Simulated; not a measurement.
Cartesian coordinates (Å):
```xyz
5

Cl    -1.0466    -1.3035    -0.4460
C      0.0014    -0.0023     0.1045
Cl    -0.6219     1.5668    -0.3894
Cl     1.6517    -0.2353    -0.4579
H      0.0154    -0.0257     1.1887
```
Charge +1, spin multiplicity 2.

Computed with frozen-core CCSD(T)/cc-pVTZ // PBE0-D4/def2-TZVP. The geometry is that of the parent before the electron was removed. Warnings of the run: other_roots.

The HF energy comes out as -1416.57828 Ha and the MP2 correlation energy comes out as -0.74046 Ha.

Task: Estimate the CCSD correlation energy, the (T) correction, the total energy and the T1 diagnostic.

Result: 
```yaml
CCSD correlation energy: -0.77987 Ha
"(T) correction": -0.04195 Ha
CCSD(T) total energy: -1417.40010 Ha
T1 diagnostic: 0.013
```
